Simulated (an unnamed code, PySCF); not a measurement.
Wanted: the gas-phase enthalpy of formation of COC(C)=O at 298 K. Reaction (SMILES): COC(C)=O + 2 C (CH4) + O (H2O) → C=O (CH2O) [formaldehyde] + CC (C2H6) + 2 CO (CH4O) [methanol]; bond separation energy.

Each molecule is optimised on its own at B3LYP-D3(BJ)/def2-TZVP (unnamed code), one conformer each, not searched for the lowest. Valence correlation only, unless marked. Open shells are spin-unrestricted. Spin-orbit coupling is left out. Non-relativistic. Basis-set limits of correlation are two-point, X^-3; Hartree-Fock from the larger set. [CCSD(T)-MP2]/basis is that difference in the basis named. Thermal terms are rigid-rotor harmonic-oscillator values from B3LYP-D3(BJ) frequencies (PySCF) at 298.15 K and 1 atm. 1 Eh = 627.5095 kcal/mol. PBE is always shown; the other two functionals were drawn at random. The atomisation route leaves out scalar relativity and anharmonic zero-point terms, the atoms' spin-orbit terms, and in the frozen-core level the core correlation. Atomic data: G2/97 table in ASE.

Tabulated enthalpies of formation of the partners: C (CH4) -17.8 kcal/mol, ATcT 1.112; C=O (CH2O) -26.1 kcal/mol, ATcT 1.112; CC (C2H6) -20.0 kcal/mol, ATcT 1.112; CO (CH4O) -48.0 kcal/mol, ATcT 1.112; O (H2O) -57.8 kcal/mol, ATcT 1.112. G2/97 and CRC values are older and not checked against later work.

```tsv
level	computed ΔH of the reaction (kcal/mol)	ΔHf by atomisation and measured atoms (kcal/mol)
PBE/def2-TZVPD (unnamed code)	48.7	-125.8
r2SCAN-D4/def2-TZVPD (unnamed code + dftd4)	52.5	-101.7
wB97M-V/def2-TZVPD (unnamed code)	48.8	-99.4
RI-MP2/CBS(cc-pVTZ,cc-pVQZ)+[CCSD(T)-MP2]/cc-pVTZ (unnamed code)	48.3	-97.6
```

Task: Derive ΔHf from the reaction at each level, and compare how far the levels part by the two routes.

Result: 
The partners sum to -48.7 kcal/mol (products minus other reactants), so ΔHf = (-48.7 - ΔH):
- PBE/def2-TZVPD: -97.4; errors +1.4 by the reaction, -27.0 by atomisation
- r2SCAN-D4/def2-TZVPD: -101.2; errors -2.4 by the reaction, -2.9 by atomisation
- wB97M-V/def2-TZVPD: -97.5; errors +1.3 by the reaction, -0.6 by atomisation
- RI-MP2/CBS(cc-pVTZ,cc-pVQZ)+[CCSD(T)-MP2]/cc-pVTZ: -97.0; errors +1.8 by the reaction, +1.2 by atomisation
All levels span 4.2 kcal/mol by the reaction and 28.2 by atomisation; without PBE they span 4.2 and 4.1. The errors are against the measured -98.8 kcal/mol (CRC Handbook).
